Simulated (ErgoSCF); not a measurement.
# CH5O+ (SMILES C[OH2+]): PBE/Ahlrichs pVDZ (Cartesian functions)

What is the vertical ionisation energy of CH5O+ at PBE/Ahlrichs pVDZ (Cartesian functions)? 

The calculation is run with ErgoSCF 3.8.

6 further runs of the same task are left out: 1 that didn't finish, 5 set aside as unsound or not needed. Runs told in other sessions of the task aren't counted.

## (1) The system as given

CH5O+: 7 atoms, total charge +1, spin state singlet. As SMILES, `C[OH2+]`. Geometry: relaxed at PBE0-D4/def2-TZVP.

Bond lengths: C1–O2 1.498 Å, C1–H3 1.086 Å, C1–H4 1.086 Å, C1–H5 1.087 Å, O2–H6 0.974 Å, O2–H7 0.974 Å. Angles: C1–O2–H6 114.4°, C1–O2–H7 114.4°, O2–C1–H3 104.9°, O2–C1–H4 104.9°, O2–C1–H5 108.6°, H6–O2–H7 110.3°, H3–C1–H4 111.4°, H3–C1–H5 113.1°, H4–C1–H5 113.1°.

## (2) The energy at PBE/Ahlrichs pVDZ (Cartesian functions)

File ergo.in:

```
set_nthreads(1)
scf.output_mulliken_pop = 1
charge = 1
tmpdir = "."
basis = "Ahlrichs-pVDZ"
XC.type = "LMG"
scf.convergence_threshold = 1e-06
use_6_d_functions = 1
scf.max_number_of_iterations = 100
molecule_inline
C   -0.58619304  -0.83828251  -0.62946777
O    0.58449229   0.96130368   1.21547184
H   -0.02532233  -2.70174144   0.02192082
H   -2.60914486  -0.55293386  -0.43463701
H    0.11319459  -0.39703146  -2.50993424
H    0.11130487   2.72196151   0.96413827
H    2.41166848   0.80672408   1.37250808
EOF
run "PBE"
```

Run with:

```bash
$ ergo < ergo.in
```

What it wrote, cut to the lines that bear on the results:

```text
[...]
INMA  use_6_d_functions := 1
[...]
INSC Energy   1 =        -41.71767369154
[...]
INDE PURIFICATION CONVERGED after 38 iterations
[...]
INDE PURIFICATION CONVERGED after 39 iterations
[...]
INDE PURIFICATION CONVERGED after 29 iterations
[...]
INDE PURIFICATION CONVERGED after 29 iterations
[...]
INDE E(LUMO) - E(HOMO) <=          0.41698063498 =         11.34662116983 eV
[...]
INSC Energy  21 =       -115.79233211651  ( diff     -0.000000000001819 )
[...]
RESC CONVERGED after  21 iterations.
RESC FINAL ENERGY:       -115.79233211651
[...]
INSC SCF: dipole_moment_x [atomic units] =       0.57216836
INSC SCF: dipole_moment_y [atomic units] =       0.74387483
INSC SCF: dipole_moment_z [atomic units] =       0.26574035
[...]
```

It took 10 s on 1 thread of Arm Neoverse N1, shared host.

## (3) Doublet [CH5O]2+

File job.ego:

```
set_nthreads(1)
scf.convergence_threshold = 1e-06
scf.max_number_of_iterations = 100
charge = 2
tmpdir = "."
XC.type = "LMG"
spin_polarization = 1
use_6_d_functions = 1
scf.output_mulliken_pop = 1
basis = "Ahlrichs-pVDZ"
molecule_inline
C  -0.58619304 -0.83828251 -0.62946777
O  0.58449229 0.96130368 1.21547184
H  -0.02532233 -2.70174144 0.02192082
H  -2.60914486 -0.55293386 -0.43463701
H  0.11319459 -0.39703146 -2.50993424
H  0.11130487 2.72196151 0.96413827
H  2.41166848 0.80672408 1.37250808
EOF
run "PBE"
```

Run with:

```bash
$ ergo job.ego
```

What it wrote, cut to the lines that bear on the results:

```text
[...]
INMA  use_6_d_functions := 1
[...]
INSC Energy   1 =        -40.04427613709
[...]
INDE PURIFICATION CONVERGED after 36 iterations
[...]
INDE PURIFICATION CONVERGED after 64 iterations
[...]
INDE PURIFICATION CONVERGED after 41 iterations
[...]
INDE E(LUMO) - E(HOMO) <=          0.03549891898 =          0.96597480025 eV
[...]
INSC Energy  15 =       -115.05628176980  ( diff     -0.000000000051159 )
[...]
RESC CONVERGED after  15 iterations.
RESC FINAL ENERGY:       -115.05628176980
RESC FINAL <S2> =          0.75169616540
[...]
INSC SCF: dipole_moment_x [atomic units] =       0.46124018
INSC SCF: dipole_moment_y [atomic units] =       0.57321533
INSC SCF: dipole_moment_z [atomic units] =       0.08717472
[...]
```

Run time: 10 s. Hardware: 1 thread of Arm Neoverse N1, shared host.

## (4) Summary of results

At PBE/Ahlrichs pVDZ (Cartesian functions):

| quantity | value |
| --- | --- |
| singlet CH5O+: total energy | -115.79233 Eh |
| doublet [CH5O]2+: total energy | -115.05628 Eh |
| doublet [CH5O]2+: ⟨S²⟩ | 0.752 |
| vertical ionisation energy (to the doublet dication) | 20.029 eV |

In words: The vertical ionisation energy comes to 20.03 eV (462 kcal/mol). Mulliken charges (singlet CH5O+) run from -0.02 on O2 to +0.28 on H7; they depend strongly on the basis.
